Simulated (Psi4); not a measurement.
# C2HF (fluoroacetylene): B3LYP/def2-TZVP (density fitting with cc-pvdz-jkfit, sweep point 2), part 2 of 2

Psi4 1.11. The steps go on from the part before.

**3. The doublet cation**

Contents of c2hf.dat:

```
memory 1600 mb

molecule mol {
  1 2
  C     -0.361030     0.453110    -0.290220
  C      0.303270    -0.380840     0.243810
  F      1.010600    -1.269010     0.812300
  H     -0.952830     1.196740    -0.765890
  units angstrom
  symmetry c1
}

set {
  basis def2-TZVP
  reference uks
  puream true
  scf_type df
  dft_radial_points 99
  dft_spherical_points 590
  df_basis_scf cc-pvdz-jkfit
  maxiter 100
}

result = energy('b3lyp')
```

Launch:

```
$ psi4 -i c2hf.dat -o c2hf.out -n 1
```

c2hf.out:

```text
Psi4 1.11 release

   => Loading Basis Set <=

    Name: DEF2-TZVP
    Role: ORBITAL
    Keyword: BASIS

         ---------------------------------------------------------
                                   SCF
                              UKS Reference
                        1 Threads,   1525 MiB Core
         ---------------------------------------------------------

  ==> Geometry <==

    Molecular point group: c1
    Full point group: C1

    Geometry (in Angstrom), charge = 1, multiplicity = 2:

       Center              X                  Y                   Z               Mass
    ------------   -----------------  -----------------  -----------------  -----------------
         C           -0.759754931232     0.953853189597    -0.610710993063    12.000000000000
         C           -0.095454931232     0.119903189597    -0.076680993063    12.000000000000
         F            0.611875068768    -0.768266810403     0.491809006937    18.998403162730
         H           -1.351554931232     1.697483189597    -1.086380993063     1.007825032230

  Running in c1 symmetry.

  Rotational constants: A = 69620985.11834  B =      0.32715  C =      0.32715 [cm^-1]
  Rotational constants: A = 2087184625700.81079  B =   9807.69205  C =   9807.69201 [MHz]
  Nuclear repulsion =   55.832094169203366

  Charge       = 1
  Multiplicity = 2
  Electrons    = 21
  Nalpha       = 11
  Nbeta        = 10

  ==> Algorithm <==

  SCF Algorithm Type is DF.
  DIIS enabled.
  MOM disabled.
  Fractional occupation disabled.
  Guess Type is SAD.
  Energy threshold   = 1.00e-06
  Density threshold  = 1.00e-06
  Integral threshold = 1.00e-12

  ==> Primary Basis <==

  Basis Set: DEF2-TZVP
    Blend: DEF2-TZVP
    Number of shells: 37
    Number of basis functions: 99
    Number of Cartesian functions: 114
    Spherical Harmonics?: true
    Max angular momentum: 3

  ==> DFT Potential <==

   => LibXC <=

    Version 7.1.2

   => Composite Functional: B3LYP <=

    B3LYP Hyb-GGA Exchange-Correlation Functional

    Deriv               =              1
    GGA                 =           TRUE
    Meta                =          FALSE

    Exchange Hybrid     =           TRUE
    MP2 Hybrid          =          FALSE

   => Exchange Functionals <=

    0.0800   Slater exchange
    0.7200         Becke 88

   => Exact (HF) Exchange <=

    0.2000               HF

   => Correlation Functionals <=

    0.1900   Vosko, Wilk & Nusair (VWN5_RPA)
    0.8100   Lee, Yang & Parr

   => LibXC Density Thresholds  <==

    XC_HYB_GGA_XC_B3LYP:  1.00E-15

   => Molecular Quadrature <=

    Radial Scheme          =       TREUTLER
    Pruning Scheme         =           NONE
    Nuclear Scheme         =       TREUTLER

    Blocking Scheme        =         OCTREE
    BS radius alpha        =              1
    Pruning alpha          =              1
    Radial Points          =             99
    Spherical Points       =            590
    Total Points           =         224750
    Total Blocks           =           1681
    Max Points             =            256
    Max Functions          =             98
    Weights Tolerance      =       1.00E-15

   => Loading Basis Set <=

    Name: CC-PVDZ-JKFIT
    Role: JKFIT
    Keyword: DF_BASIS_SCF

  ==> Integral Setup <==

  DFHelper Memory: AOs need 0.019 GiB; user supplied 0.592 GiB.
  SCF_SUBTYPE=INCORE selected. In-core MEM_DF algorithm will be used.
  Using in-core AOs.

  ==> MemDFJK: Density-Fitted J/K Matrices <==

    J tasked:                   Yes
    K tasked:                   Yes
    wK tasked:                   No
    Memory [MiB]:               606
    Algorithm:                 Core
    Schwarz Cutoff:           1E-12
    Mask sparsity (%):       0.9183
    Fitting Condition:        1E-10

   => Auxiliary Basis Set <=

  Basis Set: CC-PVDZ-JKFIT
    Blend: CC-PVDZ-JKFIT
    Number of shells: 81
    Number of basis functions: 233
    Number of Cartesian functions: 268
    Spherical Harmonics?: true
    Max angular momentum: 3

  Cached 100.0% of DFT collocation blocks in 0.525 [GiB].

  Minimum eigenvalue in the overlap matrix is 2.4623880573E-05.
  Reciprocal condition number of the overlap matrix is 4.2704124246E-06.
    Using symmetric orthogonalization.

  ==> Pre-Iterations <==

  SCF Guess: Superposition of Atomic Densities via on-the-fly atomic UHF (no occupation information).

   -------------------------
    Irrep   Nso     Nmo
   -------------------------
     A         99      99
   -------------------------
    Total      99      99
   -------------------------

  ==> Iterations <==

                           Total Energy        Delta E     RMS |[F,P]|

   @DF-UKS iter SAD:  -176.16213206315902   -1.76162e+02   0.00000e+00
   @DF-UKS iter   1:  -176.06021212466780    1.01920e-01   5.65331e-03 ADIIS/DIIS
   @DF-UKS iter   2:  -175.85818504668850    2.02027e-01   8.85389e-03 ADIIS/DIIS
   @DF-UKS iter   3:  -176.20442589951011   -3.46241e-01   1.07516e-03 ADIIS/DIIS
   @DF-UKS iter   4:  -176.20833806609778   -3.91217e-03   3.22835e-04 ADIIS/DIIS
   @DF-UKS iter   5:  -176.20881435029625   -4.76284e-04   1.47422e-04 ADIIS/DIIS
   @DF-UKS iter   6:  -176.20889436685360   -8.00166e-05   4.61197e-05 DIIS
   @DF-UKS iter   7:  -176.20891028446223   -1.59176e-05   1.69909e-05 DIIS
   @DF-UKS iter   8:  -176.20891198963875   -1.70518e-06   2.12717e-06 DIIS
   @DF-UKS iter   9:  -176.20891203281431   -4.31756e-08   8.15895e-07 DIIS
  Energy and wave function converged.

  ==> Post-Iterations <==

   Electrons on quadrature grid:
      Nalpha   =   11.0000000023 ; deviation = 2.299e-09
      Nbeta    =   10.0000000005 ; deviation = 5.231e-10
      Ntotal   =   21.0000000028 ; deviation = 2.822e-09

   @Spin Contamination Metric:   1.941803903E-03
   @S^2 Expected:                7.500000000E-01
   @S^2 Observed:                7.519418039E-01
   @S   Expected:                5.000000000E-01
   @S   Observed:                5.000000000E-01

    Orbital Energies [Eh]
    ---------------------

    Alpha Occupied:

       1A    -25.095303     2A    -10.651596     3A    -10.571040
       4A     -1.624165     5A     -1.160342     6A     -0.955187
       7A     -0.862465     8A     -0.852086     9A     -0.835774
      10A     -0.670332    11A     -0.637397

    Alpha Virtual:

      12A     -0.293920    13A     -0.268102    14A     -0.252735
      15A     -0.155836    16A     -0.088693    17A     -0.044001
      18A     -0.034325    19A     -0.002824    20A      0.053796
      21A      0.062694    22A      0.085507    23A      0.153097
      24A      0.250531    25A      0.250794    26A      0.304771
      27A      0.355320    28A      0.364002    29A      0.447521
      30A      0.519384    31A      0.535837    32A      0.556461
      33A      0.559315    34A      0.568727    35A      0.700761
      36A      0.804935    37A      0.872651    38A      0.887809
      39A      0.929751    40A      1.033967    41A      1.057907
      42A      1.218675    43A      1.226942    44A      1.248849
      45A      1.421777    46A      1.605475    47A      1.605629
      48A      1.691751    49A      1.868455    50A      1.881237
      51A      2.036597    52A      2.138871    53A      2.138991
      54A      2.178586    55A      2.179263    56A      2.218159
      57A      2.227893    58A      2.232693    59A      2.304666
      60A      2.331969    61A      2.353079    62A      2.563026
      63A      2.563167    64A      2.577880    65A      2.586769
      66A      2.587026    67A      2.677017    68A      2.677178
      69A      2.736345    70A      2.755476    71A      2.985492
      72A      3.001075    73A      3.059630    74A      3.285288
      75A      3.285459    76A      3.602489    77A      3.760174
      78A      3.782795    79A      3.910880    80A      4.215871
      81A      4.381791    82A      4.409329    83A      4.784950
      84A      4.976839    85A      6.500755    86A      6.500755
      87A      6.665676    88A      6.665701    89A      7.210136
      90A      7.221820    91A      7.335373    92A      7.935645
      93A      7.935668    94A      8.493267    95A      8.505102
      96A      8.659456    97A     21.871068    98A     22.762429
      99A     56.782318

    Beta Occupied:

       1A    -25.090745     2A    -10.645830     3A    -10.562231
       4A     -1.615101     5A     -1.120690     6A     -0.947940
       7A     -0.852966     8A     -0.831754     9A     -0.817353
      10A     -0.626766

    Beta Virtual:

      11A     -0.530294    12A     -0.260581    13A     -0.239365
      14A     -0.235980    15A     -0.148891    16A     -0.083196
      17A     -0.032784    18A     -0.028309    19A      0.000997
      20A      0.064430    21A      0.068882    22A      0.088380
      23A      0.157726    24A      0.273336    25A      0.275489
      26A      0.306673    27A      0.365192    28A      0.365977
      29A      0.451682    30A      0.538073    31A      0.539433
      32A      0.573679    33A      0.573893    34A      0.578551
      35A      0.707971    36A      0.813877    37A      0.889315
      38A      0.891268    39A      0.940584    40A      1.063921
      41A      1.075378    42A      1.228007    43A      1.254014
      44A      1.260781    45A      1.429969    46A      1.615161
      47A      1.615583    48A      1.697808    49A      1.880405
      50A      1.881104    51A      2.046473    52A      2.168567
      53A      2.169342    54A      2.205825    55A      2.207885
      56A      2.233687    57A      2.235122    58A      2.239816
      59A      2.309352    60A      2.355277    61A      2.360349
      62A      2.584907    63A      2.592004    64A      2.592894
      65A      2.612408    66A      2.615220    67A      2.712183
      68A      2.716361    69A      2.758326    70A      2.762212
      71A      3.004070    72A      3.006716    73A      3.066865
      74A      3.308332    75A      3.310832    76A      3.608655
      77A      3.786199    78A      3.789210    79A      3.922501
      80A      4.231432    81A      4.414009    82A      4.422163
      83A      4.792199    84A      4.986886    85A      6.510438
      86A      6.510443    87A      6.672229    88A      6.672381
      89A      7.221751    90A      7.222921    91A      7.340401
      92A      7.950955    93A      7.951229    94A      8.506623
      95A      8.507825    96A      8.664547    97A     21.881252
      98A     22.769737    99A     56.786804

    Final Occupation by Irrep:
              A
    DOCC [    10 ]
    SOCC [     1 ]
    NA   [    11 ]
    NB   [    10 ]

  @DF-UKS Final Energy:  -176.20891203281431

   => Energetics <=

    Nuclear Repulsion Energy =             55.8320941692033657
    One-Electron Energy =                -344.6914991827882773
    Two-Electron Energy =                 129.8529881342363126
    DFT Exchange-Correlation Energy =     -17.2024951534657013
    Empirical Dispersion Energy =           0.0000000000000000
    VV10 Nonlocal Energy =                  0.0000000000000000
    Total Energy =                       -176.2089120328143110

  UHF NO Occupations:
  HONO-2 :    9  A 1.9997859
  HONO-1 :   10  A 1.9995481
  HONO-0 :   11  A 1.0000000
  LUNO+0 :   12  A 0.0004519
  LUNO+1 :   13  A 0.0002141
  LUNO+2 :   14  A 0.0001948
  LUNO+3 :   15  A 0.0000769

Computation Completed

Properties will be evaluated at   0.000000,   0.000000,   0.000000 [a0]

Properties computed using the SCF density matrix

 Multipole Moments:

 ------------------------------------------------------------------------------------
     Multipole            Electronic (a.u.)      Nuclear  (a.u.)        Total (a.u.)
 ------------------------------------------------------------------------------------

 L = 1.  Multiply by 2.5417464519 to convert [e a0] to [Debye]
 Dipole X            :          1.0167393           -1.8442565           -0.8275171
 Dipole Y            :         -1.2768259            2.3160865            1.0392605
 Dipole Z            :          0.8172959           -1.4823992           -0.6651033
 Magnitude           :                                                    1.4856680

 ------------------------------------------------------------------------------------

	total time  =         16 seconds =       0.27 minutes

    Psi4 run time: 0:00:16.37
```

Wall time 18 s (1 thread of AMD EPYC 7R43 (Zen 3), shared host); peak memory 0.76 GiB.

**4. Outcome**

The summary covers parts 1 to 2.

Level: B3LYP/def2-TZVP (density fitting with cc-pvdz-jkfit, sweep point 2).

| quantity | value |
| --- | --- |
| singlet C2HF: total energy | -176.62165 Eh |
| singlet C2HF: dipole moment | 0.56 D |
| singlet C2HF: HOMO energy | -8.06 eV |
| singlet C2HF: LUMO energy | 0.89 eV |
| singlet C2HF: HOMO–LUMO gap | 8.96 eV |
| doublet cation: total energy | -176.20891 Eh |
| doublet cation: HOMO energy (highest over α and β) | -17.06 eV |
| doublet cation: LUMO energy (lowest over α and β) | -14.43 eV |
| doublet cation: ⟨S²⟩ | 0.752 |
| vertical ionisation energy (to the doublet cation) | 11.231 eV |

Removing an electron at fixed nuclei costs 11.23 eV (259 kcal/mol). The negative HOMO energy of the first species, 8.06 eV, lies 3.17 eV below that difference.
